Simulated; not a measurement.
The input (input.yaml):

```yaml
crystal:
  periodic: [false, false, false]
  atoms:
    - { symbol: H, position_ang: [-0.1613, 0.0059, 0.2811] }
    - { symbol: S, position_ang: [1.0219, -0.7909, 1.369] }
    - { symbol: C, position_ang: [-1.0114, 0.6168, -0.6255] }
    - { symbol: "N", position_ang: [-1.7097, 1.1191, -1.3678] }
    - { symbol: H, position_ang: [1.8605, -0.951, 0.3432] }
magnetization:
  spin_polarized: true
  initial_magnetization: 1
basis:
  gaussian: { orbitals: def2-SVP }
hamiltonian:
  xc: pbe0
  dispersion: d4
relax:
  f_tol: 0.15
  max_steps: 25
  restrain:
    - { distance: [0, 2], at: 1.07, k: 30.0 }
    - { distance: [1, 0], at: 2.66, k: 30.0 }
output:
  orbitals: {}
```

Run as:

```bash
$ dft run input.yaml --threads 1 --pin off --max-ram 2048MiB --backend cpu --events-out ev --progress --plain --runs-dir out
```

Hardware: 1 thread of Intel(R) Xeon(R) Processor @ 2.70GHz, on a shared host.

Question: Roughly how long does this run take, and how much memory?

Answer: 34 s, with a peak of 0.15 GiB, for 7 ionic steps.
